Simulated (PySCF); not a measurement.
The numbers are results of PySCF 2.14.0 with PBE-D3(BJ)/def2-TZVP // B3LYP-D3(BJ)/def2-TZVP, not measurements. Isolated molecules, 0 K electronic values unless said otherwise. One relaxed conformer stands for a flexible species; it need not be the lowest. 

Reference species (SMILES): `CC(C)=O` (neutral, multiplicity 1).

```
Item     Value
----  --------
HOMO  -5.60 eV
```

Changed species: `COC=C` (C–C–O–C torsion 0°).

Problem. Predict the effect on the HOMO.

Solution. the HOMO rises by 0.09 eV, to -5.51 eV.
